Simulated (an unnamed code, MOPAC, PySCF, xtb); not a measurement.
Noncovalent pair: NH3 (SMILES N) (first 4 atoms) with NH3 (SMILES N); geometry from B3LYP-D3(BJ)/def2-TZVP, rigid monomers moved along the line of their centres of mass till H2···N5 is 2.57 Å.
(charge 0, multiplicity 1):
```
atom    x (Å)    y (Å)    z (Å)
----  -------  -------  -------
N     -0.2029  -0.0362   0.2507
H      0.0198   0.1317   1.2308
H      0.6132  -0.4550  -0.1813
H     -0.3397   0.8660  -0.1911
N     -0.0756   0.0807   3.8015
H     -0.8982  -0.5095   3.7446
H      0.6240  -0.4208   4.3365
H     -0.3287   0.9078   4.3298
```

```csv
level,interaction energy (kcal/mol),"minus CCSD(T)/CBS(aug-cc-pVDZ, aug-cc-pVTZ)",cost
GFN-FF,-3.74,-0.93,-
PM6,-2.24,0.57,-
GFN2-xTB,-2.02,0.79,-
HF/STO-3G (no counterpoise),-2.19,0.61,-
HF/3-21G (no counterpoise),-5.04,-2.23,-
HF/6-31G* (no counterpoise),-3.03,-0.22,-
B3LYP/3-21G (no counterpoise),-6.37,-3.56,-
B3LYP/6-311+G** (no counterpoise),-2.88,-0.07,-
PBE0-D4/def2-TZVPPD,-2.99,-0.19,×1
M06-2X/6-31G* (no counterpoise),-3.97,-1.17,-
wB97X-V/def2-TZVPPD,-2.80,0.01,×3
MP2/aug-cc-pVDZ,-2.59,0.22,-
CCSD(T)/aug-cc-pVDZ,-2.57,0.23,×5
"CCSD(T)/CBS(aug-cc-pVDZ, aug-cc-pVTZ)",-2.81,0.00,×70*
```

 The comparison column counts from a level with limits of its own.

The rows run from -6.37 (B3LYP/3-21G (no counterpoise)) to -2.02 kcal/mol (GFN2-xTB).

Counterpoise-corrected where a basis set is named; no monomer relaxation. Rows marked so take none.

Frozen-core correlation. CBS(a, b) extrapolates the correlation energy as X⁻³ and adds the Hartree–Fock energy of set b. Rows in 3-21G, 6-311+G**, 6-31G*, STO-3G carry no dispersion term and start afresh at each structure (6-31G* with six Cartesian d functions). The state reached by PM6 isn't checked.

Run with the unnamed code with Gaussian orbitals; MOPAC for PM6 (differences of heats of formation); PySCF for 3-21G rows, 6-311+G** rows, 6-31G* rows, STO-3G rows, the dispersion terms; xtb for the GFN methods.

Costs are rough ratios of core time to PBE/def2-TZVPPD (about 1.3 s over the structures, on one shared machine); a dash marks a level with no comparable run of its own. A star marks coupled-cluster runs past 200 virtual orbitals, where the program's memory plan changes under this machine's limit, so their costs aren't comparable with smaller runs.
